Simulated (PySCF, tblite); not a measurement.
# C₂H₅N: changes of charge, electronic excitations, EPR parameters, part 3 of 3

tblite 0.8.0 and PySCF 2.14.0. Atoms count from 0. Earlier steps stand in the parts before.

## (25) Single point (C2H5N+ (doublet), C1C[NH+]1): BLYP-D3(BJ)/def2-SVP in dichloromethane

Geometry: PBE0-D3(BJ)/def2-SVP.

Job settings and geometry (Å):

```
{"job": {"kind": "sp", "xc": "BLYP", "basis": "def2-SVP", "d3": "d3bj", "grid": 2, "solvent": "dichloromethane", "scf": {"damp": 0.5}}, "charge": 1, "multiplicity": 2}
C      0.813729    -0.095051     0.046791
C     -0.671807    -0.452191     0.020881
N     -0.181990     0.807649    -0.365828
H      1.374501     0.180248     0.950068
H      1.405955    -0.571257    -0.749650
H     -0.956515    -1.139060    -0.790909
H     -1.325730    -0.468884     0.903081
H     -0.419180     1.775564    -0.107444
```

The program printed:

```text
damping 0.50 in the first 6 cycles
final grid: 60272 points
cycle   1  E = -133.5189263474  dE =  4.737e-01  |g| = 1.566e-01  |ddm| = 1.978e+00
cycle   2  E = -133.5270368361  dE = -8.110e-03  |g| = 9.545e-02  |ddm| = 2.037e-01
cycle   3  E = -133.5298597556  dE = -2.823e-03  |g| = 6.281e-02  |ddm| = 1.143e-01
cycle   4  E = -133.5310194230  dE = -1.160e-03  |g| = 3.657e-02  |ddm| = 7.374e-02
cycle   5  E = -133.5314585436  dE = -4.391e-04  |g| = 2.375e-02  |ddm| = 4.383e-02
cycle   6  E = -133.5305973758  dE =  8.612e-04  |g| = 4.933e-02  |ddm| = 5.389e-02
cycle   7  E = -133.5265457139  dE =  4.052e-03  |g| = 1.063e-01  |ddm| = 1.136e-01
cycle   8  E = -133.5317206640  dE = -5.175e-03  |g| = 8.386e-04  |ddm| = 7.676e-02
cycle   9  E = -133.5317210307  dE = -3.667e-07  |g| = 2.685e-04  |ddm| = 8.795e-04
cycle  10  E = -133.5317210637  dE = -3.298e-08  |g| = 1.364e-04  |ddm| = 3.744e-04
cycle  11  E = -133.5317210739  dE = -1.024e-08  |g| = 3.636e-05  |ddm| = 1.523e-04
cycle  12  E = -133.5317210747  dE = -8.249e-10  |g| = 4.482e-06  |ddm| = 4.649e-05
converged SCF energy = -133.5317210747
```

It took 2.8 s on 1 thread of Arm Neoverse V1, shared host.

## (26) Changes of charge: BLYP-D3(BJ)/def2-SVP

This step combines the energies above: geometries from PBE0-D3(BJ)/def2-SVP, zero-point and thermal terms from PBE0-D3(BJ)/def2-SVP.

Job settings and geometry (Å):

```
{"job": {"kind": "rx", "dirs": [1], "geom": {"xc": "PBE0", "basis": "def2-SVP", "d3": "d3bj", "grid": 1}, "hess": 1, "level": {"xc": "BLYP", "basis": "def2-SVP", "d3": "d3bj", "scf": {"damp": 0.5}, "solvents": ["dichloromethane"]}}, "charge": 0, "multiplicity": 1}
C      0.781602    -0.069563     0.006965
C     -0.654411    -0.423059    -0.011796
N     -0.194223     0.832135    -0.578283
H      1.233259     0.182325     0.973804
H      1.473019    -0.540032    -0.700967
H     -1.030982    -1.156288    -0.733674
H     -1.195032    -0.415245     0.942078
H     -0.393262     1.606510     0.052454
```

Output (the driver's rows laid out field by field):

```text
ionisation and electron attachment, BLYP-D3(BJ)/def2-SVP // PBE0-D3(BJ)/def2-SVP

row 1
  change                  oxidation
  charge                  1
  multiplicity            2
  vertical_ev             9.3569
  vertical_s2             0.752
  formula                 C2H5N
  smiles                  C1C[NH+]1
  kept                    yes
  pieces                  1
  point_group             Cs
  adiabatic_electronic_ev 8.7911
  adiabatic_ev            8.7107
  free_energy_ev          8.6872
  s2                      0.752
  bonds_moved             0 1 1.479 1.528; 1 2 1.452 1.406; 0 2 1.452 1.406; 2 7 1.018 1.03
  spin_on                 2 N 0.772
  charge_moved            2 N 0.387; 7 H 0.111; 3 H 0.096; 6 H 0.096
  vertical_back_ev        8.2445
  relaxation_parent_ev    0.5465
  relaxation_ion_ev       0.5658
  reorganisation_ev       1.1123
  solution                solvent dichloromethane, absolute_potential_v 6.2173, solvation_parent_kj -12.89, solvation_ion_kj -251.19
```

Run time: 15 s. Hardware: 1 thread of Arm Neoverse V1, shared host.

Energy taken up on oxidation, or given off on reduction (eV; adiabatic with zero-point energy):

| change | product | vertical | adiabatic | free energy | reorganisation | ⟨S²⟩ |
| --- | --- | --- | --- | --- | --- | --- |
| oxidation (multiplicity 2) | C1C[NH+]1 | 9.36 | 8.71 | 8.69 | 1.11 | 0.75 |

On oxidation to multiplicity 2 charge changes most on N2 (+0.39 e), H7 (+0.11 e), H3 (+0.10 e); the spin sits on N2 (0.77); the bond C0–C1 goes from 1.479 to 1.528 Å; the absolute potential is 6.22 V in dichloromethane.

## (27) Single point (C₂H₅N+ (doublet)): wB97X-D3(BJ)/def2-SV(P)

Geometry: PBE0-D3(BJ)/def2-SVP, that of another charge or spin state.

Job settings and geometry (Å):

```
{"job": {"kind": "sp", "xc": "wB97X", "basis": "def2-SV(P)", "d3": "d3bj", "grid": 2}, "charge": 1, "multiplicity": 2}
C      0.781602    -0.069563     0.006965
C     -0.654411    -0.423059    -0.011796
N     -0.194223     0.832135    -0.578283
H      1.233259     0.182325     0.973804
H      1.473019    -0.540032    -0.700967
H     -1.030982    -1.156288    -0.733674
H     -1.195032    -0.415245     0.942078
H     -0.393262     1.606510     0.052454
```

The program printed:

```text
coarse grid: 6336 points
cycle   1  E = -133.4441696377  dE =  8.513e-01  |g| = 2.957e-01  |ddm| = 1.851e+00
cycle   2  E = -133.4826225805  dE = -3.845e-02  |g| = 1.888e-01  |ddm| = 4.930e-01
cycle   3  E = -133.4992381802  dE = -1.662e-02  |g| = 3.025e-02  |ddm| = 1.608e-01
cycle   4  E = -133.4999100014  dE = -6.718e-04  |g| = 1.871e-02  |ddm| = 5.678e-02
cycle   5  E = -133.5002282162  dE = -3.182e-04  |g| = 8.620e-03  |ddm| = 2.156e-02
cycle   6  E = -133.5003817685  dE = -1.536e-04  |g| = 3.802e-03  |ddm| = 1.876e-02
cycle   7  E = -133.5004452242  dE = -6.346e-05  |g| = 1.750e-03  |ddm| = 1.518e-02
cycle   8  E = -133.5004637194  dE = -1.850e-05  |g| = 7.974e-04  |ddm| = 9.105e-03
cycle   9  E = -133.5004681715  dE = -4.452e-06  |g| = 2.521e-04  |ddm| = 5.223e-03
final grid: 60272 points
cycle  10  E = -133.5103798735  dE = -8.509e-06  |g| = 1.048e-03  |ddm| = 4.829e-03
cycle  11  E = -133.5103806219  dE = -7.484e-07  |g| = 7.148e-04  |ddm| = 1.664e-03
cycle  12  E = -133.5103809494  dE = -3.275e-07  |g| = 2.030e-04  |ddm| = 6.016e-04
cycle  13  E = -133.5103811307  dE = -1.814e-07  |g| = 1.830e-04  |ddm| = 6.079e-04
cycle  14  E = -133.5103812090  dE = -7.828e-08  |g| = 1.037e-04  |ddm| = 3.449e-04
cycle  15  E = -133.5103813008  dE = -9.179e-08  |g| = 2.915e-05  |ddm| = 8.377e-04
cycle  16  E = -133.5103813041  dE = -3.320e-09  |g| = 7.559e-06  |ddm| = 1.577e-04
converged SCF energy = -133.5103813041
```

It took 2.2 s on 1 thread of Arm Neoverse V1, shared host.

Energy -133.510381 Eh. This run belongs to a set with a faulty input, which the set's summary names.

## (28) Single point (C₂H₅N): wB97X-D3(BJ)/def2-SV(P)

Geometry: PBE0-D3(BJ)/def2-SVP, that of another charge or spin state.

Job settings and geometry (Å):

```
{"job": {"kind": "sp", "xc": "wB97X", "basis": "def2-SV(P)", "d3": "d3bj", "grid": 2}, "charge": 0, "multiplicity": 1}
C      0.813729    -0.095051     0.046791
C     -0.671807    -0.452191     0.020881
N     -0.181990     0.807649    -0.365828
H      1.374501     0.180248     0.950068
H      1.405955    -0.571257    -0.749650
H     -0.956515    -1.139060    -0.790909
H     -1.325730    -0.468884     0.903081
H     -0.419180     1.775564    -0.107444
```

The program printed:

```text
coarse grid: 6336 points
cycle   1  E = -133.8208120808  dE =  5.016e-01  |g| = 2.749e-01  |ddm| = 2.647e+00
cycle   2  E = -133.8321205659  dE = -1.131e-02  |g| = 2.010e-01  |ddm| = 3.928e-01
cycle   3  E = -133.8400598125  dE = -7.939e-03  |g| = 3.488e-02  |ddm| = 1.657e-01
cycle   4  E = -133.8403382169  dE = -2.784e-04  |g| = 5.087e-03  |ddm| = 3.248e-02
cycle   5  E = -133.8403471039  dE = -8.887e-06  |g| = 1.218e-03  |ddm| = 1.071e-02
final grid: 60272 points
cycle   6  E = -133.8505210387  dE = -8.846e-06  |g| = 2.114e-03  |ddm| = 7.470e-03
cycle   7  E = -133.8505217062  dE = -6.675e-07  |g| = 1.614e-03  |ddm| = 3.641e-03
cycle   8  E = -133.8505223008  dE = -5.946e-07  |g| = 1.607e-04  |ddm| = 1.340e-03
cycle   9  E = -133.8505223135  dE = -1.272e-08  |g| = 1.113e-04  |ddm| = 4.694e-04
cycle  10  E = -133.8505223175  dE = -4.037e-09  |g| = 1.928e-05  |ddm| = 1.906e-04
converged SCF energy = -133.8505223175
```

It took 0.93 s on 1 thread of Arm Neoverse V1, shared host.

Energy -133.850522 Eh. This run belongs to a set with a faulty input, which the set's summary names.

## (29) Single point (C₂H₅N+ (doublet), C1C[NH+]1): wB97X-D3(BJ)/def2-SV(P)

Geometry: PBE0-D3(BJ)/def2-SVP.

Settings changed since step 28:

```diff
@@ -1,2 +1,2 @@
-{"job": {"kind": "sp", "xc": "wB97X", "basis": "def2-SV(P)", "d3": "d3bj", "grid": 2}, "charge": 0, "multiplicity": 1}
+{"job": {"kind": "sp", "xc": "wB97X", "basis": "def2-SV(P)", "d3": "d3bj", "grid": 2}, "charge": 1, "multiplicity": 2}
 C      0.813729    -0.095051     0.046791
```

The program printed:

```text
final grid: 60272 points
cycle   1  E = -133.4866921523  dE = -2.207e-02  |g| = 3.250e-01  |ddm| = 6.082e-01
cycle   2  E = -133.4937224490  dE = -7.030e-03  |g| = 2.993e-01  |ddm| = 4.259e-01
cycle   3  E = -133.5319116895  dE = -3.819e-02  |g| = 1.720e-02  |ddm| = 2.150e-01
cycle   4  E = -133.5321296423  dE = -2.180e-04  |g| = 7.978e-03  |ddm| = 2.037e-02
cycle   5  E = -133.5322047170  dE = -7.507e-05  |g| = 2.342e-03  |ddm| = 1.232e-02
cycle   6  E = -133.5322199949  dE = -1.528e-05  |g| = 7.942e-04  |ddm| = 6.686e-03
cycle   7  E = -133.5322218456  dE = -1.851e-06  |g| = 3.448e-04  |ddm| = 2.266e-03
cycle   8  E = -133.5322223935  dE = -5.479e-07  |g| = 1.467e-04  |ddm| = 1.343e-03
cycle   9  E = -133.5322225060  dE = -1.125e-07  |g| = 4.219e-05  |ddm| = 7.308e-04
cycle  10  E = -133.5322225140  dE = -8.008e-09  |g| = 1.160e-05  |ddm| = 1.998e-04
converged SCF energy = -133.5322225140
```

Run time: 2.1 s. Hardware: 1 thread of Arm Neoverse V1, shared host.

Energy -133.532223 Eh. This run belongs to a set with a faulty input, which the set's summary names.

## (30) Changes of charge: wB97X-D3(BJ)/ma-def2-TZVP

This step combines the energies above: geometries from PBE0-D3(BJ)/def2-SVP, zero-point and thermal terms from PBE0-D3(BJ)/def2-SVP.

Job settings and geometry (Å):

```
{"job": {"kind": "rx", "dirs": [1], "geom": {"xc": "PBE0", "basis": "def2-SVP", "d3": "d3bj", "grid": 1}, "hess": 1, "level": {"xc": "wB97X", "basis": "ma-def2-TZVP", "d3": "d3bj", "basis_products": "def2-SV(P)"}}, "charge": 0, "multiplicity": 1}
C      0.781602    -0.069563     0.006965
C     -0.654411    -0.423059    -0.011796
N     -0.194223     0.832135    -0.578283
H      1.233259     0.182325     0.973804
H      1.473019    -0.540032    -0.700967
H     -1.030982    -1.156288    -0.733674
H     -1.195032    -0.415245     0.942078
H     -0.393262     1.606510     0.052454
```

Output (the driver's rows laid out field by field):

```text
ionisation and electron attachment, wB97X-D3(BJ)/ma-def2-TZVP // PBE0-D3(BJ)/def2-SVP

row 1
  change                  oxidation
  charge                  1
  multiplicity            2
  vertical_ev             14.3009
  vertical_s2             0.753
  formula                 C2H5N
  smiles                  C1C[NH+]1
  kept                    yes
  pieces                  1
  point_group             Cs
  adiabatic_electronic_ev 13.7066
  adiabatic_ev            13.6262
  free_energy_ev          13.6027
  s2                      0.753
  bonds_moved             0 1 1.479 1.528; 1 2 1.452 1.406; 0 2 1.452 1.406; 2 7 1.018 1.03
  spin_on                 2 N 0.827
  charge_moved            2 N 0.45; 7 H 0.092
  vertical_back_ev        8.6614
  relaxation_parent_ev    5.0452
  relaxation_ion_ev       0.5943
  reorganisation_ev       5.6395
```

Run time: 8.2 s. Hardware: 1 thread of Arm Neoverse V1, shared host.

**Diagnosis.** The input is at fault (the products take a smaller basis than the parent), so its values are no properties of the molecule.

## (31) What came out

What follows sums up all 3 parts.

| quantity | value |
| --- | --- |
| strongest single infrared mode (GFN2-xTB) | 3031 cm⁻¹, 65 km/mol |
| zero-point energy (GFN2-xTB) | 43.1 kcal/mol |
| point group | Cs |
| rotational constants (main isotopes) | 23.37, 21.23, 13.63 GHz |
| ionisation energy (wB97X-D3(BJ)/ma-def2-TZVP) | vertical 9.85 eV, adiabatic 9.22 eV |
| lowest singlet (CAM-B3LYP/def2-SVPD) | 6.79 eV (183 nm), f = 0.001 |
| brightest single state of those computed | state 4, 8.38 eV, f = 0.078 |
| ionisation energy (BLYP-D3(BJ)/def2-SVP) | vertical 9.36 eV, adiabatic 8.71 eV |
| runs | 0 failed, 1 ended on unsound input |

What this shows: All 18 modes are real, so the xTB geometry is a minimum. The strongest single mode, at 3031 cm⁻¹, moves mainly H6 and H3. GFN2-xTB is a fitted tight-binding method: band positions and strengths are rough. Its intensities can rank the bands wrongly. Over 2 steps the energy fell by 0.026 eV; of the close pairs, C1–H5 changed most, 1.081 to 1.096 Å (PBE0/def2-SVP). At wB97X-D3(BJ)/ma-def2-TZVP, relaxation with the zero-point term after oxidation moves the energy taken up from 9.85 eV (vertical) to 9.22 eV (adiabatic, with zero-point energy). The lowest singlet, at 6.79 eV, is HOMO→LUMO 0.81, HOMO→LUMO+2 0.17 and is weak; of the 6 states computed, the strongest absorption comes from state 4 at 8.38 eV.
